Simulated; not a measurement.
**Volume per atom (Å³) in related cells**

A. Ge (diamond, Fd-3m)
B. Si (diamond, Fd-3m)
C. GaSb (zinc blende, F-43m)
D. GaAs (zinc blende, F-43m)

Computed with an electronic-structure code (plane waves, PAW), the program's default PAW set. Each column's cells are at rest at that level. No structure search was made; lower ones may exist.

| system | PBE |
|---|---|
| A | 23.89 |
| B | 20.46 |
| C | 30.02 |
| D | 23.72 |

With PBE the value is lowest for B and highest for C.

The program is an electronic-structure code.
